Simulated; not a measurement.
Born–Oppenheimer molecular dynamics of AlH3OSi (6 atoms, charge 0, multiplicity 1). It goes on from the last frame of an earlier run, with new velocities.

The calculation used RKS CAM-B3LYP-D4/cc-pVDZ.

```
ensemble        : NVT, Nosé–Hoover chain
time step       : 0.25 fs
steps asked     : 150
set temperature : 300 K
thermostat      : time constant 100 fs, chain length 3 (defaults)
seed            : 376955
```

First frame:

```xyz
6
Properties=species:S:1:pos:R:3
O -0.862 -0.703 -0.198
Al 0.796 -1.106 0.297
Si -0.233 0.877 -0.138
H 1.494 -2.425 0.481
H -0.139 1.531 -1.469
H -0.918 1.733 0.851
```

What does the run give?

All steps were run.

```
steps done                                               : 150
time covered                                             : 37.5 fs
mean temperature over the second half                    : 205 K
spread of the potential energy over the second half      : 6.2 meV per atom
mean potential energy of the second half above the start : 8.5 meV per atom
```

The conserved energy stayed within 0.021 meV per atom of its start (net change -0.015 meV per atom), so the integration is sound. The mean temperature of the second half is 32 % below the set value. A run of 0.037 ps of so small a system gives no equilibrium averages.

What happens to the structure?

The same pairs are bonded in the first frame and the last. Pairs count as bonded within 1.25 times the sum of covalent radii (0.12 Å more for H–H). The details hang on the random start.

How do temperature and energy run in time?


| time (fs) | T (K) | potential energy less start (eV) | conserved less start (meV/atom) |
| --- | --- | --- | --- |
| 0.0 | 300 | 0.000 | 0.00 |
| 3.0 | 313 | -0.007 | 0.00 |
| 6.0 | 241 | 0.031 | 0.00 |
| 9.0 | 180 | 0.062 | 0.01 |
| 12.0 | 244 | 0.029 | -0.01 |
| 15.0 | 169 | 0.068 | 0.00 |
| 18.0 | 169 | 0.068 | 0.00 |
| 21.0 | 251 | 0.026 | -0.01 |
| 24.0 | 115 | 0.097 | 0.01 |
| 27.0 | 158 | 0.075 | 0.00 |
| 30.0 | 247 | 0.029 | -0.01 |
| 33.0 | 127 | 0.092 | 0.02 |
| 36.0 | 329 | -0.012 | -0.01 |

Run time: 4.3 min on 1 thread of Arm Neoverse V1 (shared host), peak memory 0.12 GiB.
